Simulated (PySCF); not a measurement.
Isomers of C4H11N. Computed with TDDFT CAM-B3LYP/def2-SVPD, vertical, gas phase, core orbitals frozen in the response (PySCF 2.14.0, density-fitted response routines). Geometries: PBE0-D3(BJ)/def2-SVP; one conformer of each isolated species. Triplets are in the Tamm–Dancoff approximation.

A. sec-butylamine, `CC[C@@H](C)N`
B. isobutylamine, `CC(C)CN`
C. butylamine, `CCCCN`

Lowest singlet levels (six at most, fewer where fewer were computed) with oscillator strengths:

1. 6.31 eV (f 0.010); 7.37 eV (f 0.002); 7.57 eV (f 0.035); 8.05 eV (f 0.029); 8.70 eV (f 0.002); 8.81 eV (f 0.006); T1 6.00 eV
2. 6.42 eV (f 0.012); 7.54 eV (f 0.000); 7.67 eV (f 0.029); 7.87 eV (f 0.071); 8.69 eV (f 0.014); 8.73 eV (f 0.014); T1 6.11 eV
3. 6.34 eV (f 0.011); 7.44 eV (f 0.013); 7.55 eV (f 0.015); 8.16 eV (f 0.061); 8.50 eV (f 0.009); 8.82 eV (f 0.001); T1 6.03 eV

**Question.** Match each spectrum to its molecule.

**Answer.** 1 = B, 2 = A, 3 = C.
- A: S1 at 6.42 eV, HOMO→LUMO (65%), HOMO→LUMO+1 (29%); Löwdin shares by element: HOMO nitrogen 60%, carbon 14% or more, hydrogen 13% or more; LUMO carbon 34% or more, hydrogen 8% or more (atoms not listed hold the other 58%); HOMO -8.35 and LUMO 1.41 eV.
- B: S1 at 6.31 eV, HOMO→LUMO (68%), HOMO→LUMO+1 (28%); Löwdin shares by element: HOMO nitrogen 60%, carbon 13% or more, hydrogen 13% or more; LUMO carbon 27% or more, hydrogen 18% or more (atoms not listed hold the other 55%); HOMO -8.32 and LUMO 1.43 eV.
- C: S1 at 6.34 eV, HOMO→LUMO (56%), HOMO→LUMO+1 (36%); Löwdin shares by element: HOMO nitrogen 62%, carbon 14% or more, hydrogen 13% or more; LUMO carbon 45% (atoms not listed hold the other 55%); HOMO -8.33 and LUMO 1.47 eV.
A and B have S1 within 0.12 eV of each other; their strongest listed levels stand at 7.87 eV (f 0.071) and 7.57 eV (f 0.035).
A and C have S1 within 0.08 eV of each other; their strongest listed levels stand at 7.87 eV (f 0.071) and 8.16 eV (f 0.061).
B and C have S1 within 0.04 eV of each other; their strongest listed levels stand at 7.57 eV (f 0.035) and 8.16 eV (f 0.061).

Run times: 3 timed runs behind this (TDDFT CAM-B3LYP/def2-SVPD; inputs of 16 atoms) took 50 to 51 s of wall time each, on one thread (processor not recorded).
